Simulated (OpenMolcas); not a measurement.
# doublet [SiH3]2+: a chain of runs

We compute the energy (UHF/3-21G), then a single-point energy (CASSCF(3,3)/3-21G), then a single-point energy (CASPT2(3,3)/3-21G), then the energy (NEVPT2(3,3)/3-21G), then a single-point energy (MRCI(3,3)/3-21G) of doublet [SiH3]2+. 

The results are computed with OpenMolcas 26.06.

## (1) The molecule

[SiH3]2+: 4 atoms, total charge +2, spin state doublet. As SMILES of the parent species, `[SiH3+]`. Geometry: relaxed at PBE0-D4/def2-TZVP. That shape belongs to the parent species and isn't relaxed for this state.

Bond lengths: Si1–H2 1.472 Å, Si1–H3 1.472 Å, Si1–H4 1.472 Å. Angles: H2–Si1–H3 120.0°, H2–Si1–H4 120.0°, H3–Si1–H4 120.0°.

## (2) The energy at UHF/3-21G (run 1)

File step1.input:

```
&GATEWAY
 BasLib
 $CurrDir
 Coord
 4
 angstrom
 Si       0.000000       0.000000       0.000000
 H        0.686900       0.675400       1.113000
 H       -0.118400      -1.467200      -0.009900
 H       -0.568500       0.791700      -1.103100
 Basis
 3-21G
 Group
 NoSym

&SEWARD

&SCF
 UHF
 Charge
 2
 Spin
 2
 Scramble
 0.25
 PrOrbitals
 1 1
```

The basis set 3-21G is read from a file made from the Basis Set Exchange's data (not shown).

Started as:

```
$ export MOLCAS_MEM=1860
$ pymolcas step1.input > step1.log
```

The program printed:

```text
--- Start Module: gateway ---
[...]
--- Stop Module: gateway /rc=_RC_ALL_IS_WELL_ ---
--- Start Module: seward ---
[...]
      Basis functions           19
--- Stop Module: seward /rc=_RC_ALL_IS_WELL_ ---
--- Start Module: scf ---
[...]
       Convergence after  26 Iterations
[...]
::    Total SCF energy                               -288.0567138081
[...]
      Total spin, S                                     0.5293735234
[...]
      Total electronic charge=   15.000000
      Total            charge=    2.000000
[...]
      Dipole Moment (debye):
      Origin of the operator (angstrom)=   -0.0000   -0.0000   -0.0000
                   X=  4.4482E-01               Y= -6.2204E-01               Z=  8.6346E-01           Total=  1.1534E+00
      Center of Charge (angstrom)
[...]
--- Stop Module: scf /rc=_RC_ALL_IS_WELL_ ---
[...]
```

Run time: 2 s. Hardware: 1 thread of Arm Neoverse V1, shared host; peak memory 0.37 GiB.

## (3) A single-point energy at CASSCF(3,3)/3-21G (run 2)

File step2.input:

```
* H3Si CASSCF
&gateway
baslib = $CurrDir
coord
4
angstrom
Si       0.000000       0.000000       0.000000
H        0.686900       0.675400       1.113000
H       -0.118400      -1.467200      -0.009900
H       -0.568500       0.791700      -1.103100
basis = 3-21G
group = NoSym
&seward
&rasscf
fileorb = $CurrDir/step1.UnaOrb
spin = 2
nactel = 3 0 0
inactive = 6
ras2 = 3
orblisting = Nothing
orbappear = Compact
```

The basis set 3-21G is read from a file made from the Basis Set Exchange's data (not shown).

Started as:

```
$ export MOLCAS_MEM=1860
$ pymolcas step2.input > step2.log
```

The program printed:

```text
--- Start Module: gateway ---
[...]
--- Stop Module: gateway /rc=_RC_ALL_IS_WELL_ ---
--- Start Module: seward ---
[...]
      Basis functions           19
--- Stop Module: seward /rc=_RC_ALL_IS_WELL_ ---
--- Start Module: rasscf ---
[...]
      Number of active orbitals                  3
[...]
      Spin quantum number                      0.5
[...]
      Active orbitals                            3
[...]
      Number of CSFs                             8
[...]
      Number of root(s) required                 1
[...]
      Convergence after  9 iterations
[...]
      printout of CI-coefficients larger than  0.05 for root  1
      energy=    -288.073546
      conf/sym  111     Coeff  Weight
             1  2u0  -0.98133 0.96301
             4  udu   0.14991 0.02247
             6  uud   0.08655 0.00749
             8  0u2  -0.08381 0.00702
      Natural orbitals and occupation numbers for root  1
      sym 1:   1.955990   1.000000   0.044010
      ************************************************************************************************************************
      *                                                    Final results                                                     *
[...]
::    RASSCF root number  1 Total energy:   -288.07354618
[...]
      Total electronic charge=   15.000000
      Total            charge=    2.000000
[...]
      Dipole Moment (debye):
      Origin of the operator (angstrom)=   -0.0000   -0.0000   -0.0000
                   X=  4.0735E-01               Y= -5.6894E-01               Z=  7.9064E-01           Total=  1.0558E+00
      Center of Charge (angstrom)
[...]
--- Stop Module: rasscf /rc=_RC_ALL_IS_WELL_ ---
[...]
```

It took 1.7 s on 1 thread of Arm Neoverse V1, shared host; peak memory 0.37 GiB.

## (4) A single-point energy at CASPT2(3,3)/3-21G (run 3)

File step3.input:

```
&GATEWAY
  BasLib
  $CurrDir
  Coord
  4
  angstrom
  Si       0.000000       0.000000       0.000000
  H        0.686900       0.675400       1.113000
  H       -0.118400      -1.467200      -0.009900
  H       -0.568500       0.791700      -1.103100
  Basis
  3-21G
  Group
  NoSym

&SEWARD

&RASSCF
  FileOrb
  $CurrDir/step2.RasOrb
  Spin
  2
  Nactel
  3 0 0
  Inactive
  6
  Ras2
  3
  OrbListing
  Nothing
  OrbAppear
  Compact

&CASPT2
  Imaginary
  0.1
  Frozen
  5
```

The basis set 3-21G is read from a file made from the Basis Set Exchange's data (not shown).

Started as:

```
$ export MOLCAS_MEM=1860
$ pymolcas step3.input > step3.log
```

The program printed:

```text
--- Start Module: gateway ---
[...]
--- Stop Module: gateway /rc=_RC_ALL_IS_WELL_ ---
[...]
      Basis functions           19
[...]
--- Start Module: rasscf ---
[...]
      Number of active orbitals                  3
[...]
      Spin quantum number                      0.5
[...]
      Active orbitals                            3
[...]
      Number of CSFs                             8
[...]
      Number of root(s) required                 1
[...]
      Convergence after  4 iterations
[...]
      printout of CI-coefficients larger than  0.05 for root  1
      energy=    -288.073546
      conf/sym  111     Coeff  Weight
             1  2u0  -0.98133 0.96301
             4  udu   0.14991 0.02247
             6  uud   0.08655 0.00749
             8  0u2  -0.08381 0.00702
      Natural orbitals and occupation numbers for root  1
      sym 1:   1.955990   1.000000   0.044010
      ************************************************************************************************************************
      *                                                    Final results                                                     *
[...]
::    RASSCF root number  1 Total energy:   -288.07354618
[...]
      Total electronic charge=   15.000000
      Total            charge=    2.000000
[...]
      Dipole Moment (debye):
      Origin of the operator (angstrom)=   -0.0000   -0.0000   -0.0000
                   X=  4.0737E-01               Y= -5.6888E-01               Z=  7.9066E-01           Total=  1.0558E+00
      Center of Charge (angstrom)
[...]
--- Stop Module: rasscf /rc=_RC_ALL_IS_WELL_ ---
--- Start Module: caspt2 ---
[...]
 ###    WARNING: User changed nr of frozen orbitals.                         ###
 ###############################################################################
[...]
      E2 (Variational):          -0.0278543012
      Total energy:            -288.1014004861
[...]
      Reference weight:           0.98569
[...]
::    CASPT2 Root  1     Total energy:   -288.10140049
[...]
--- Stop Module: caspt2 /rc=_RC_ALL_IS_WELL_ ---
[...]
```

Wall time 1.7 s (1 thread of Arm Neoverse V1, shared host); peak memory 0.37 GiB.

## (5) The energy at NEVPT2(3,3)/3-21G (run 4)

File step4.input:

```
&GATEWAY
  BasLib=$CurrDir
  Coord
  4
  angstrom
  Si       0.000000       0.000000       0.000000
  H        0.686900       0.675400       1.113000
  H       -0.118400      -1.467200      -0.009900
  H       -0.568500       0.791700      -1.103100
  Basis=3-21G
  Group=NoSym

&SEWARD

&RASSCF
  FileOrb=$CurrDir/step2.RasOrb
  Spin=2
  Nactel=3 0 0
  Inactive=6
  Ras2=3
  OrbListing=Nothing
  OrbAppear=Compact

&CASPT2
  SC-NEVPT2
  Frozen=5
```

The basis set 3-21G is read from a file made from the Basis Set Exchange's data (not shown).

Started as:

```
$ export MOLCAS_MEM=1860
$ pymolcas step4.input > step4.log
```

The program printed:

```text
--- Start Module: gateway ---
[...]
--- Stop Module: gateway /rc=_RC_ALL_IS_WELL_ ---
[...]
      Basis functions           19
[...]
--- Start Module: rasscf ---
[...]
      Number of active orbitals                  3
[...]
      Spin quantum number                      0.5
[...]
      Active orbitals                            3
[...]
      Number of CSFs                             8
[...]
      Number of root(s) required                 1
[...]
      Convergence after  4 iterations
[...]
      printout of CI-coefficients larger than  0.05 for root  1
      energy=    -288.073546
      conf/sym  111     Coeff  Weight
             1  2u0  -0.98133 0.96301
             4  udu   0.14991 0.02247
             6  uud   0.08655 0.00749
             8  0u2  -0.08381 0.00702
      Natural orbitals and occupation numbers for root  1
      sym 1:   1.955990   1.000000   0.044010
      ************************************************************************************************************************
      *                                                    Final results                                                     *
[...]
::    RASSCF root number  1 Total energy:   -288.07354618
[...]
      Total electronic charge=   15.000000
      Total            charge=    2.000000
[...]
      Dipole Moment (debye):
      Origin of the operator (angstrom)=   -0.0000   -0.0000   -0.0000
                   X=  4.0737E-01               Y= -5.6888E-01               Z=  7.9066E-01           Total=  1.0558E+00
      Center of Charge (angstrom)
[...]
--- Stop Module: rasscf /rc=_RC_ALL_IS_WELL_ ---
--- Start Module: caspt2 ---
[...]
 ###    WARNING: User changed nr of frozen orbitals.                         ###
 ###############################################################################
[...]
      E2 (Variational):          -0.0277130681
[...]
      E2 (Variational):          -0.0275196534
      Total energy:            -288.1010658383
[...]
      Reference weight:           0.98580
[...]
::    SC-NEVPT2 Root  1     Total energy:   -288.10106584
[...]
--- Stop Module: caspt2 /rc=_RC_ALL_IS_WELL_ ---
[...]
```

Wall time 1.7 s (1 thread of Arm Neoverse V1, shared host); peak memory 0.37 GiB.

## (6) A single-point energy at MRCI(3,3)/3-21G (run 5)

File step5.inp:

```
&GATEWAY
  BASLIB=$CurrDir
  COORD
  4
  angstrom
  Si       0.000000       0.000000       0.000000
  H        0.686900       0.675400       1.113000
  H       -0.118400      -1.467200      -0.009900
  H       -0.568500       0.791700      -1.103100
  BASIS=3-21G
  GROUP=NoSym

&SEWARD

&RASSCF
  FILEORB=$CurrDir/step2.RasOrb
  SPIN=2
  NACTEL=3 0 0
  INACTIVE=6
  RAS2=3
  ORBLISTING=Nothing
  ORBAPPEAR=Compact

&MOTRA
  LUMORB
  FROZEN=5

&GUGA
  ELECTRONS=5
  SPIN=2
  INACTIVE=1
  ACTIVE=3
  CIALL=1

&MRCI
  SDCI
```

The basis set 3-21G is read from a file made from the Basis Set Exchange's data (not shown).

Started as:

```
$ export MOLCAS_MEM=1860
$ pymolcas step5.inp > step5.log
```

The program printed:

```text
--- Start Module: gateway ---
[...]
--- Stop Module: gateway /rc=_RC_ALL_IS_WELL_ ---
[...]
      Basis functions           19
[...]
      Number of active orbitals                  3
[...]
      Spin quantum number                      0.5
[...]
      Active orbitals                            3
[...]
      Number of CSFs                             8
[...]
      Number of root(s) required                 1
[...]
      Convergence after  4 iterations
[...]
      printout of CI-coefficients larger than  0.05 for root  1
      energy=    -288.073546
      conf/sym  111     Coeff  Weight
             1  2u0  -0.98133 0.96301
             4  udu   0.14991 0.02247
             6  uud   0.08655 0.00749
             8  0u2  -0.08381 0.00702
      Natural orbitals and occupation numbers for root  1
      sym 1:   1.955990   1.000000   0.044010
      ************************************************************************************************************************
      *                                                    Final results                                                     *
[...]
::    RASSCF root number  1 Total energy:   -288.07354618
[...]
      Dipole Moment (debye):
      Origin of the operator (angstrom)=   -0.0000   -0.0000   -0.0000
                   X=  4.0737E-01               Y= -5.6888E-01               Z=  7.9066E-01           Total=  1.0558E+00
      Center of Charge (angstrom)
[...]
      *** WARNING: Default frozen orbitals is overwritten by user input.
      *** Default values:   2
[...]
--- Start Module: guga ---
[...]
--- Stop Module: guga /rc=_RC_ALL_IS_WELL_ ---
--- Start Module: mrci ---
[...]
       (But an ACPF correction will be computed)
       USE THE DEFAULT ACPF G-VALUE GFAC=  0.40000000000000002
[...]
                      CI ENERGY:  -288.11329884
[...]
                ACPF CORRECTION:    -0.00080545
[...]
      Total electronic charge=   15.000000
      Total            charge=    2.000000
[...]
     ACPF CORRECTION:     -0.00080545
[...]
  CI State   1     Total energy:   -288.11329884     QDav:     -0.00136079     QACPF:     -0.00080545
[...]
--- Stop Module: mrci /rc=_RC_ALL_IS_WELL_ ---
[...]
```

Wall time 1.8 s (1 thread of Arm Neoverse V1, shared host); peak memory 0.37 GiB.

## (7) Results

| quantity | value |
| --- | --- |
| run 1, UHF/3-21G: total energy | -288.05671 Eh |
| run 1, UHF/3-21G: HOMO energy (highest over α and β) | -28.39 eV |
| run 1, UHF/3-21G: LUMO energy (lowest over α and β) | -19.36 eV |
| run 1, UHF/3-21G: ⟨S²⟩ | 0.810 |
| run 2, CASSCF(3,3)/3-21G: total energy | -288.07355 Eh |
| run 3, CASPT2(3,3)/3-21G: total energy | -288.10140 Eh |
| run 4, NEVPT2(3,3)/3-21G: total energy | -288.10107 Eh |
| run 5, MRCI(3,3)/3-21G: total energy | -288.11330 Eh |

**Reading.** Mulliken charges (run 2, CASSCF(3,3)/3-21G) run from +0.11 on H4 to +1.43 on Si1; they depend strongly on the basis. Mulliken charges (run 3, CASPT2(3,3)/3-21G) of the CASSCF density run from +0.11 on H4 to +1.43 on Si1; they depend strongly on the basis. Mulliken charges (run 4, NEVPT2(3,3)/3-21G) of the CASSCF density run from +0.11 on H4 to +1.43 on Si1.
